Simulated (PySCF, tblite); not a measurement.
# C₅H₆: deprotonation, part 2 of 3

tblite 0.8.0 and PySCF 2.14.0. Atoms count from 0. Earlier steps stand in the parts before.

### 14 Geometry optimisation with GFN2-xTB

This step treats C₅H₅−, `[C-]1=CC=CC1`.

The job: settings as JSON, then the geometry in Å.

```
{"job": {"kind": "relax", "xc": "GFN2-xTB", "basis": "xTB"}, "charge": -1, "multiplicity": 1}
C     -1.035700     0.741600    -0.212400
C      0.224200     1.167300    -0.182300
C      1.132200    -0.031800     0.097300
C      0.150500    -1.151700     0.163400
C     -1.106300    -0.702800     0.017800
H     -1.934900     1.380700    -0.386000
H      1.706800     0.097800     1.010800
H      1.866700    -0.160800    -0.709900
H      0.452400    -2.209100     0.363900
H     -2.027800    -1.296700     0.023300
```

Output:

```text
step      E/eV     max force
  0    -361.75780    3.358
  1    -361.89011    1.281
  2    -361.91816    0.573
  3    -361.93440    0.294
  4    -361.93977    0.244
  5    -361.94337    0.143
  6    -361.94456    0.096
  7    -361.94547    0.085
  8    -361.94596    0.062
  9    -361.94616    0.032
 10    -361.94623    0.024
 11    -361.94628    0.022
 12    -361.94632    0.017
 13    -361.94635    0.016
 14    -361.94637    0.014
 15    -361.94638    0.007
```

Step by step:

```tsv
step	energy from step 0 (eV)	largest force (eV/Å)
0	0.0000	3.3579
1	-0.1323	1.2810
2	-0.1604	0.5733
3	-0.1766	0.2937
4	-0.1820	0.2443
5	-0.1856	0.1433
6	-0.1868	0.0959
7	-0.1877	0.0847
8	-0.1882	0.0620
9	-0.1884	0.0322
10	-0.1884	0.0238
11	-0.1885	0.0217
12	-0.1885	0.0175
13	-0.1886	0.0164
14	-0.1886	0.0142
15	-0.1886	0.0070
```

Distances of close pairs at the start and the end, largest changes first:

```tsv
bond	before (Å)	after (Å)	change (Å)
C0–C1	1.330	1.375	+0.045
C3–H8	1.118	1.087	-0.031
C0–C4	1.464	1.442	-0.022
C0–H5	1.117	1.095	-0.022
C1–C2	1.530	1.551	+0.021
C2–H6	1.087	1.101	+0.014
C2–C3	1.491	1.503	+0.013
C4–H9	1.096	1.093	-0.003
```

The next job starts from the end point, and lists it.

### 15 Infrared spectrum with GFN2-xTB

The job: settings as JSON, then the geometry in Å.

```
{"job": {"kind": "ir", "xc": "GFN2-xTB", "basis": "xTB"}, "charge": -1, "multiplicity": 1}
C     -1.019605     0.732682    -0.208875
C      0.257507     1.242283    -0.182675
C      1.107201    -0.026733     0.086241
C      0.147188    -1.179791     0.180573
C     -1.092076    -0.691406     0.004779
H     -1.926699     1.322334    -0.375071
H      1.683285     0.095230     1.016124
H      1.842274    -0.173307    -0.719491
H      0.443542    -2.209419     0.363357
H     -2.014410    -1.277334     0.020935
```

Output:

```text
mode    cm-1     km/mol
  1     282.9     20.71
  2     498.0      0.00
  3     676.2      0.36
  4     715.6      0.35
  5     741.2      9.71
  6     777.8      3.69
  7     835.0      0.21
  8     880.3      1.26
  9     906.6     24.82
 10     979.5      9.23
 11    1054.7      0.77
 12    1073.3      0.71
 13    1102.3      6.38
 14    1183.9      0.09
 15    1200.5     11.80
 16    1314.3     21.01
 17    1388.2     13.53
 18    1454.0      5.26
 19    1598.3     40.57
 20    2831.6    196.67
 21    2864.6    316.40
 22    2869.4    265.11
 23    2896.7    442.94
 24    2954.0    228.51
ZPE 197.857  H(298)-E 211.561  G(298)-E 127.901 kJ/mol  S 280.60 J/(mol K)
```

The strongest bands and the atoms that carry them (share of the mass-weighted mode):

```tsv
cm⁻¹	km/mol	atoms
907	24.8	C1 52 %, C2 23 %
1314	21.0	C4 28 %, H9 24 %, C3 17 %, H8 17 %
1598	40.6	C4 43 %, C3 41 %
2832	196.7	H6 48 %, H7 44 %
2865	316.4	H7 35 %, H6 32 %, H5 25 %
2869	265.1	H9 36 %, H5 33 %, H7 13 %, H6 12 %
2897	442.9	H9 46 %, H5 33 %, H8 11 %
2954	228.5	H8 81 %
```

### 16 Geometry optimisation at PBE0-D3(BJ)/ma-def2-SVP

This step treats C₅H₅−, `[C-]1=CC=CC1`.

The job, as its differences from that of step 15:

```diff
@@ -1,2 +1,2 @@
-{"job": {"kind": "ir", "xc": "GFN2-xTB", "basis": "xTB"}, "charge": -1, "multiplicity": 1}
+{"job": {"xc": "PBE0", "basis": "ma-def2-SVP", "d3": "d3bj", "grid": 1, "kind": "geom"}, "charge": -1, "multiplicity": 1}
 C     -1.019605     0.732682    -0.208875
```

Output:

```text
step   0  E = -193.08358521  max force = 0.017008
step   1  E = -193.08491076  max force = 0.003232
step   2  E = -193.08492673  max force = 0.000196
step   3  E = -193.08492689  max force = 0.000079
optimisation converged
```

Run time: 12 s. Hardware: 1 thread of Arm Neoverse V2, shared host.

Along the way:

```tsv
step	energy from step 0 (eV)	largest force component (eV/Å)
0	0.0000	0.8746
1	-0.0361	0.1662
2	-0.0365	0.0101
3	-0.0365	0.0041
```

Close pairs (by a distance rule), those that changed most:

```tsv
bond	before (Å)	after (Å)	change (Å)
C0–C4	1.442	1.466	+0.024
C1–C2	1.551	1.529	-0.022
C3–C4	1.344	1.358	+0.015
C3–H8	1.087	1.096	+0.009
C2–H7	1.100	1.109	+0.009
C2–H6	1.101	1.109	+0.009
C4–H9	1.093	1.100	+0.007
C0–H5	1.095	1.101	+0.006
```

The final coordinates are the input of the step that follows.

```tsv
at the end point	value
point group (found at 0.08 Å tolerance)	Cs
rotational constants (GHz, main isotopes)	8.737, 8.465, 4.416
```

### 17 Harmonic vibrations (C₅H₅−, [C-]1=CC=CC1): PBE0-D3(BJ)/ma-def2-SVP

The job: settings as JSON, then the geometry in Å.

```
{"job": {"xc": "PBE0", "basis": "ma-def2-SVP", "d3": "d3bj", "grid": 2, "kind": "hessian"}, "charge": -1, "multiplicity": 1}
C     -1.026025     0.744987    -0.202873
C      0.260650     1.238468    -0.177737
C      1.095043    -0.017333     0.076482
C      0.160700    -1.196031     0.181742
C     -1.093376    -0.703509     0.010325
H     -1.934349     1.345385    -0.363638
H      1.703177     0.112332     0.995110
H      1.840230    -0.148925    -0.734470
H      0.434684    -2.241903     0.360982
H     -2.014184    -1.304722     0.029910
```

Output:

```text
coarse grid: 8536 points
cycle   1  E = -192.9404550398  dE =  6.173e-01  |g| = 5.581e-01  |ddm| = 4.828e+00
cycle   2  E = -192.1573829126  dE =  7.831e-01  |g| = 1.485e+00  |ddm| = 2.351e+02
cycle   3  E = -193.0318057676  dE = -8.744e-01  |g| = 2.617e-01  |ddm| = 2.331e+02
cycle   4  E = -193.0509202755  dE = -1.911e-02  |g| = 1.068e-01  |ddm| = 3.615e+00
cycle   5  E = -193.0539303761  dE = -3.010e-03  |g| = 1.927e-02  |ddm| = 8.465e-01
cycle   6  E = -193.0540092083  dE = -7.883e-05  |g| = 1.216e-02  |ddm| = 1.997e-01
cycle   7  E = -193.0540463378  dE = -3.713e-05  |g| = 2.992e-03  |ddm| = 1.020e-01
cycle   8  E = -193.0540481437  dE = -1.806e-06  |g| = 1.701e-03  |ddm| = 4.362e-02
final grid: 82904 points
cycle   9  E = -193.0849436043  dE = -1.270e-05  |g| = 6.561e-03  |ddm| = 1.372e-01
cycle  10  E = -193.0849298595  dE =  1.374e-05  |g| = 9.595e-03  |ddm| = 2.665e-01
cycle  11  E = -193.0849561705  dE = -2.631e-05  |g| = 1.120e-03  |ddm| = 1.251e-01
cycle  12  E = -193.0849565148  dE = -3.443e-07  |g| = 1.687e-04  |ddm| = 3.712e-03
cycle  13  E = -193.0849565225  dE = -7.737e-09  |g| = 3.198e-05  |ddm| = 1.107e-03
cycle  14  E = -193.0849565226  dE = -9.635e-11  |g| = 2.871e-05  |ddm| = 1.973e-03
cycle  15  E = -193.0849565228  dE = -2.225e-10  |g| = 5.151e-06  |ddm| = 2.399e-04
cycle  16  E = -193.0849565228  dE = -5.741e-12  |g| = 1.697e-06  |ddm| = 1.747e-04
converged SCF energy = -193.0849565228

mode    cm-1
  1     271.6
  2     525.9
  3     648.5
  4     759.3
  5     772.7
  6     809.9
  7     871.6
  8     918.4
  9     926.3
 10     932.3
 11    1002.4
 12    1078.7
 13    1081.5
 14    1167.8
 15    1225.7
 16    1340.9
 17    1352.4
 18    1445.0
 19    1606.6
 20    3005.6
 21    3044.6
 22    3099.8
 23    3126.1
 24    3175.6
ZPE 204.497  H(298)-E 218.116  G(298)-E 134.519 kJ/mol  S 280.38 J/(mol K)
```

Run time: 2.3 min. Hardware: 1 thread of Arm Neoverse V2, shared host; peak memory 1.6 GiB.

Zero-point energy 204.50 kJ/mol (xTB gave 197.86).

### 18 Single point (C₅H₅−, [C-]1=CC=CC1): wB97X-D3(BJ)/ma-def2-TZVP

Geometry: PBE0-D3(BJ)/ma-def2-SVP.

The job, as its differences from that of step 17:

```diff
@@ -1,2 +1,2 @@
-{"job": {"xc": "PBE0", "basis": "ma-def2-SVP", "d3": "d3bj", "grid": 2, "kind": "hessian"}, "charge": -1, "multiplicity": 1}
+{"job": {"kind": "sp", "xc": "wB97X", "basis": "ma-def2-TZVP", "d3": "d3bj", "grid": 2}, "charge": -1, "multiplicity": 1}
 C     -1.026025     0.744987    -0.202873
```

Output:

```text
coarse grid: 8536 points
cycle   1  E = -193.5383983845  dE =  8.555e-01  |g| = 4.970e-01  |ddm| = 2.588e+00
cycle   2  E = -193.5581483247  dE = -1.975e-02  |g| = 5.037e-01  |ddm| = 3.046e+01
cycle   3  E = -193.6273755424  dE = -6.923e-02  |g| = 4.642e-02  |ddm| = 2.603e+01
cycle   4  E = -193.6281794655  dE = -8.039e-04  |g| = 3.284e-02  |ddm| = 1.391e+00
cycle   5  E = -193.6284999418  dE = -3.205e-04  |g| = 6.122e-03  |ddm| = 6.083e-01
cycle   6  E = -193.6285342369  dE = -3.430e-05  |g| = 3.116e-03  |ddm| = 2.551e-01
cycle   7  E = -193.6285396978  dE = -5.461e-06  |g| = 1.229e-03  |ddm| = 5.937e-02
final grid: 82904 points
cycle   8  E = -193.6131676955  dE = -3.343e-05  |g| = 2.109e-03  |ddm| = 8.628e-02
cycle   9  E = -193.6131685408  dE = -8.454e-07  |g| = 1.520e-03  |ddm| = 1.755e-02
cycle  10  E = -193.6131691058  dE = -5.650e-07  |g| = 3.212e-04  |ddm| = 6.776e-03
cycle  11  E = -193.6131691567  dE = -5.086e-08  |g| = 1.572e-04  |ddm| = 3.054e-03
cycle  12  E = -193.6131691672  dE = -1.058e-08  |g| = 5.654e-05  |ddm| = 8.452e-04
cycle  13  E = -193.6131691711  dE = -3.826e-09  |g| = 1.756e-05  |ddm| = 1.008e-03
converged SCF energy = -193.6131691711
```

It took 8.2 s on 1 thread of Arm Neoverse V2, shared host; peak memory 0.66 GiB.

### 19 Single point (C₅H₅−, [C-]1=CC=CC1): wB97X-D3(BJ)/ma-def2-TZVP in toluene

Geometry: PBE0-D3(BJ)/ma-def2-SVP.

The job, as its differences from that of step 18:

```diff
@@ -1,2 +1,2 @@
-{"job": {"kind": "sp", "xc": "wB97X", "basis": "ma-def2-TZVP", "d3": "d3bj", "grid": 2}, "charge": -1, "multiplicity": 1}
+{"job": {"kind": "sp", "xc": "wB97X", "basis": "ma-def2-TZVP", "d3": "d3bj", "grid": 2, "solvent": "toluene"}, "charge": -1, "multiplicity": 1}
 C     -1.026025     0.744987    -0.202873
```

Output:

```text
final grid: 82904 points
cycle   1  E = -193.6688860065  dE = -1.196e-03  |g| = 2.860e-02  |ddm| = 2.084e+00
cycle   2  E = -193.6689985015  dE = -1.125e-04  |g| = 2.552e-02  |ddm| = 4.423e-01
cycle   3  E = -193.6691758769  dE = -1.774e-04  |g| = 3.379e-03  |ddm| = 1.395e-01
cycle   4  E = -193.6691837751  dE = -7.898e-06  |g| = 1.664e-03  |ddm| = 1.386e-01
cycle   5  E = -193.6691853074  dE = -1.532e-06  |g| = 5.096e-04  |ddm| = 4.499e-02
cycle   6  E = -193.6691855453  dE = -2.380e-07  |g| = 2.058e-04  |ddm| = 9.260e-03
cycle   7  E = -193.6691855936  dE = -4.825e-08  |g| = 1.013e-04  |ddm| = 1.517e-03
cycle   8  E = -193.6691856011  dE = -7.477e-09  |g| = 2.355e-05  |ddm| = 1.581e-03
converged SCF energy = -193.6691856011
```

Wall time 8.2 s (1 thread of Arm Neoverse V2, shared host); peak memory 0.77 GiB.

### 20 Geometry optimisation with GFN2-xTB

This step treats C₅H₅−, `[C-]1=CCC=C1`.

The job: settings as JSON, then the geometry in Å.

```
{"job": {"kind": "relax", "xc": "GFN2-xTB", "basis": "xTB"}, "charge": -1, "multiplicity": 1}
C     -1.035700     0.741600    -0.212400
C      0.224200     1.167300    -0.182300
C      1.132200    -0.031800     0.097300
C      0.150500    -1.151700     0.163400
C     -1.106300    -0.702800     0.017800
H      0.586900     2.178400    -0.291100
H      1.706800     0.097800     1.010800
H      1.866700    -0.160800    -0.709900
H      0.452400    -2.209100     0.363900
H     -2.027800    -1.296700     0.023300
```

Output:

```text
step      E/eV     max force
  0    -361.41709    4.091
  1    -361.62574    1.337
  2    -361.68504    0.658
  3    -361.71317    0.460
  4    -361.72248    0.239
  5    -361.72540    0.155
  6    -361.72681    0.106
  7    -361.72750    0.081
  8    -361.72785    0.068
  9    -361.72813    0.044
 10    -361.72835    0.039
 11    -361.72845    0.022
 12    -361.72848    0.012
 13    -361.72849    0.009
```

Step by step:

```tsv
step	energy from step 0 (eV)	largest force (eV/Å)
0	0.0000	4.0914
1	-0.2087	1.3367
2	-0.2680	0.6577
3	-0.2961	0.4599
4	-0.3054	0.2389
5	-0.3083	0.1546
6	-0.3097	0.1061
7	-0.3104	0.0808
8	-0.3108	0.0681
9	-0.3110	0.0441
10	-0.3113	0.0389
11	-0.3114	0.0217
12	-0.3114	0.0124
13	-0.3114	0.0094
```

Distances of close pairs at the start and the end, largest changes first:

```tsv
bond	before (Å)	after (Å)	change (Å)
C0–C4	1.464	1.498	+0.034
C0–C1	1.330	1.360	+0.030
C3–H8	1.118	1.090	-0.028
C2–H6	1.087	1.103	+0.016
C1–H5	1.080	1.094	+0.015
C2–C3	1.491	1.497	+0.007
C1–C2	1.530	1.523	-0.007
C2–H7	1.099	1.103	+0.004
```

The end geometry stands in the next job.

### 21 Vibrational analysis with GFN2-xTB

The job: settings as JSON, then the geometry in Å.

```
{"job": {"kind": "ir", "xc": "GFN2-xTB", "basis": "xTB"}, "charge": -1, "multiplicity": 1}
C     -1.132921     0.808303    -0.228611
C      0.187095     1.131765    -0.168534
C      1.137599    -0.029934     0.090869
C      0.156355    -1.157678     0.177633
C     -1.079638    -0.671202     0.002833
H      0.611608     2.133572    -0.286768
H      1.712908     0.086125     1.025267
H      1.871335    -0.178865    -0.719523
H      0.460397    -2.188613     0.359852
H     -1.974702    -1.301248     0.027845
```

Output:

```text
mode    cm-1     km/mol
  1     330.6      4.10
  2     443.7      4.12
  3     664.7      0.46
  4     714.5      0.47
  5     756.1      1.06
  6     763.8      3.83
  7     861.1      0.22
  8     912.0      0.73
  9     929.6     10.73
 10     958.8      3.73
 11    1026.8      0.76
 12    1059.8      0.17
 13    1103.9      6.25
 14    1171.3     11.66
 15    1213.9      3.13
 16    1295.5     14.48
 17    1448.1     11.79
 18    1469.0     32.90
 19    1577.6     31.21
 20    2778.9    212.65
 21    2824.4    190.92
 22    2870.8    574.42
 23    2880.2    393.64
 24    2917.5    192.64
ZPE 197.219  H(298)-E 210.870  G(298)-E 127.357 kJ/mol  S 280.10 J/(mol K)
```

The strongest bands and the atoms that carry them (share of the mass-weighted mode):

```tsv
cm⁻¹	km/mol	atoms
1296	14.5	H9 31 %, C4 19 %, C3 18 %, H8 16 %
1469	32.9	H6 33 %, H7 33 %, C1 15 %, C0 12 %
1578	31.2	C3 45 %, C4 42 %
2779	212.7	H6 47 %, H7 45 %
2824	190.9	H7 47 %, H6 45 %
2871	574.4	H9 53 %, H5 33 %
2880	393.6	H5 50 %, H8 25 %, H9 17 %
2918	192.6	H8 60 %, H9 23 %
```

### 22 Relaxing the molecule at PBE0-D3(BJ)/ma-def2-SVP

This step treats C5H5−, `[C-]1=CCC=C1`.

The job, as its differences from that of step 21:

```diff
@@ -1,2 +1,2 @@
-{"job": {"kind": "ir", "xc": "GFN2-xTB", "basis": "xTB"}, "charge": -1, "multiplicity": 1}
+{"job": {"xc": "PBE0", "basis": "ma-def2-SVP", "d3": "d3bj", "grid": 1, "kind": "geom"}, "charge": -1, "multiplicity": 1}
 C     -1.132921     0.808303    -0.228611
```

Output:

```text
step   0  E = -193.08087900  max force = 0.019933
step   1  E = -193.08188634  max force = 0.002549
step   2  E = -193.08190046  max force = 0.000187
optimisation converged
```

Wall time 9.4 s (1 thread of Arm Neoverse V2, shared host).

Step by step:

```tsv
step	energy from step 0 (eV)	largest force component (eV/Å)
0	0.0000	1.0250
1	-0.0274	0.1311
2	-0.0278	0.0096
```

Close pairs (by a distance rule), those that changed most:

```tsv
bond	before (Å)	after (Å)	change (Å)
C3–C4	1.340	1.360	+0.020
C0–C1	1.360	1.371	+0.011
C0–C4	1.498	1.491	-0.008
C2–H7	1.103	1.111	+0.008
C2–H6	1.103	1.111	+0.007
C1–C2	1.523	1.516	-0.007
C3–H8	1.090	1.097	+0.007
C1–H5	1.094	1.101	+0.007
```

The next job starts from the end point, and lists it.

```tsv
at the end point	value
point group (found at 0.08 Å tolerance)	Cs
rotational constants (GHz, main isotopes)	8.718, 8.498, 4.422
```

### 23 Harmonic vibrations (C₅H₅−, [C-]1=CCC=C1): PBE0-D3(BJ)/ma-def2-SVP

The job: settings as JSON, then the geometry in Å.

```
{"job": {"xc": "PBE0", "basis": "ma-def2-SVP", "d3": "d3bj", "grid": 2, "kind": "hessian"}, "charge": -1, "multiplicity": 1}
C     -1.132742     0.799593    -0.220322
C      0.193469     1.143630    -0.164062
C      1.128662    -0.022713     0.086757
C      0.170277    -1.170603     0.180000
C     -1.082825    -0.673189     0.004137
H      0.601214     2.159484    -0.282918
H      1.723998     0.094267     1.017274
H      1.868159    -0.166723    -0.729536
H      0.460341    -2.213170     0.360010
H     -1.980061    -1.309839     0.026549
```

Output:

```text
coarse grid: 8536 points
cycle   1  E = -192.9319294302  dE =  6.271e-01  |g| = 5.701e-01  |ddm| = 5.100e+00
cycle   2  E = -191.8054355822  dE =  1.126e+00  |g| = 1.592e+00  |ddm| = 3.075e+02
cycle   3  E = -193.0175963491  dE = -1.212e+00  |g| = 3.197e-01  |ddm| = 3.077e+02
cycle   4  E = -193.0469992814  dE = -2.940e-02  |g| = 1.067e-01  |ddm| = 2.885e+00
cycle   5  E = -193.0505192511  dE = -3.520e-03  |g| = 4.038e-02  |ddm| = 2.993e+00
cycle   6  E = -193.0508921099  dE = -3.729e-04  |g| = 1.694e-02  |ddm| = 4.720e-01
cycle   7  E = -193.0509704913  dE = -7.838e-05  |g| = 3.286e-03  |ddm| = 3.825e-01
cycle   8  E = -193.0509723226  dE = -1.831e-06  |g| = 2.297e-03  |ddm| = 1.172e-01
final grid: 82904 points
cycle   9  E = -193.0819150087  dE = -1.055e-05  |g| = 7.524e-03  |ddm| = 2.158e-01
cycle  10  E = -193.0818941399  dE =  2.087e-05  |g| = 1.149e-02  |ddm| = 2.681e-01
cycle  11  E = -193.0819311382  dE = -3.700e-05  |g| = 1.221e-03  |ddm| = 1.349e-01
cycle  12  E = -193.0819315473  dE = -4.091e-07  |g| = 1.737e-04  |ddm| = 3.353e-03
cycle  13  E = -193.0819315541  dE = -6.837e-09  |g| = 7.513e-05  |ddm| = 1.711e-03
cycle  14  E = -193.0819315554  dE = -1.297e-09  |g| = 3.410e-05  |ddm| = 1.824e-03
cycle  15  E = -193.0819315557  dE = -3.200e-10  |g| = 6.471e-06  |ddm| = 3.523e-04
cycle  16  E = -193.0819315557  dE = -1.296e-11  |g| = 1.489e-06  |ddm| = 2.383e-04
converged SCF energy = -193.0819315557

mode    cm-1
  1     342.6
  2     468.9
  3     659.9
  4     707.8
  5     770.2
  6     810.4
  7     895.1
  8     930.3
  9     951.2
 10     956.2
 11    1012.7
 12    1068.2
 13    1086.3
 14    1209.7
 15    1225.6
 16    1335.9
 17    1384.4
 18    1489.6
 19    1576.3
 20    2981.3
 21    3018.7
 22    3101.6
 23    3111.6
 24    3162.3
ZPE 204.900  H(298)-E 218.382  G(298)-E 135.113 kJ/mol  S 279.29 J/(mol K)
```

Run time: 2.2 min. Hardware: 1 thread of Arm Neoverse V2, shared host; peak memory 1.6 GiB.

Zero-point energy 204.90 kJ/mol (xTB gave 197.22).

### 24 Single point (C₅H₅−, [C-]1=CCC=C1): wB97X-D3(BJ)/ma-def2-TZVP

Geometry: PBE0-D3(BJ)/ma-def2-SVP.

The job, as its differences from that of step 23:

```diff
@@ -1,2 +1,2 @@
-{"job": {"xc": "PBE0", "basis": "ma-def2-SVP", "d3": "d3bj", "grid": 2, "kind": "hessian"}, "charge": -1, "multiplicity": 1}
+{"job": {"kind": "sp", "xc": "wB97X", "basis": "ma-def2-TZVP", "d3": "d3bj", "grid": 2}, "charge": -1, "multiplicity": 1}
 C     -1.132742     0.799593    -0.220322
```

Output:

```text
coarse grid: 8536 points
cycle   1  E = -193.5305759241  dE =  8.649e-01  |g| = 5.112e-01  |ddm| = 2.594e+00
cycle   2  E = -193.5450357104  dE = -1.446e-02  |g| = 5.333e-01  |ddm| = 2.504e+01
cycle   3  E = -193.6242278480  dE = -7.919e-02  |g| = 5.543e-02  |ddm| = 2.145e+01
cycle   4  E = -193.6251388021  dE = -9.110e-04  |g| = 4.066e-02  |ddm| = 1.063e+00
cycle   5  E = -193.6256119982  dE = -4.732e-04  |g| = 6.030e-03  |ddm| = 4.578e-01
cycle   6  E = -193.6256534069  dE = -4.141e-05  |g| = 2.538e-03  |ddm| = 1.874e-01
cycle   7  E = -193.6256597751  dE = -6.368e-06  |g| = 1.179e-03  |ddm| = 3.983e-02
final grid: 82904 points
cycle   8  E = -193.6103252086  dE = -3.362e-05  |g| = 2.230e-03  |ddm| = 1.329e-01
cycle   9  E = -193.6103261092  dE = -9.007e-07  |g| = 1.578e-03  |ddm| = 1.911e-02
cycle  10  E = -193.6103267328  dE = -6.235e-07  |g| = 2.959e-04  |ddm| = 1.035e-02
cycle  11  E = -193.6103267782  dE = -4.538e-08  |g| = 9.353e-05  |ddm| = 6.452e-03
cycle  12  E = -193.6103267838  dE = -5.594e-09  |g| = 5.130e-05  |ddm| = 1.845e-03
converged SCF energy = -193.6103267838
```

It took 6.7 s on 1 thread of Arm Neoverse V2, shared host; peak memory 0.65 GiB.

### 25 Single point (C₅H₅−, [C-]1=CCC=C1): wB97X-D3(BJ)/ma-def2-TZVP in toluene

Geometry: PBE0-D3(BJ)/ma-def2-SVP.

The job, as its differences from that of step 24:

```diff
@@ -1,2 +1,2 @@
-{"job": {"kind": "sp", "xc": "wB97X", "basis": "ma-def2-TZVP", "d3": "d3bj", "grid": 2}, "charge": -1, "multiplicity": 1}
+{"job": {"kind": "sp", "xc": "wB97X", "basis": "ma-def2-TZVP", "d3": "d3bj", "grid": 2, "solvent": "toluene"}, "charge": -1, "multiplicity": 1}
 C     -1.132742     0.799593    -0.220322
```

Output:

```text
final grid: 82904 points
cycle   1  E = -193.6666566097  dE = -1.346e-03  |g| = 3.094e-02  |ddm| = 1.744e+00
cycle   2  E = -193.6667647634  dE = -1.082e-04  |g| = 2.911e-02  |ddm| = 3.988e-01
cycle   3  E = -193.6669882008  dE = -2.234e-04  |g| = 3.568e-03  |ddm| = 1.326e-01
cycle   4  E = -193.6669952073  dE = -7.007e-06  |g| = 1.959e-03  |ddm| = 1.253e-01
cycle   5  E = -193.6669968497  dE = -1.642e-06  |g| = 3.341e-04  |ddm| = 5.337e-02
cycle   6  E = -193.6669969346  dE = -8.499e-08  |g| = 1.082e-04  |ddm| = 1.243e-02
cycle   7  E = -193.6669969471  dE = -1.249e-08  |g| = 6.475e-05  |ddm| = 2.426e-03
cycle   8  E = -193.6669969500  dE = -2.874e-09  |g| = 1.268e-05  |ddm| = 7.081e-04
converged SCF energy = -193.6669969500
```

Run time: 7.5 s. Hardware: 1 thread of Arm Neoverse V2, shared host; peak memory 0.76 GiB.

(Part 2 of 3 ends here.)
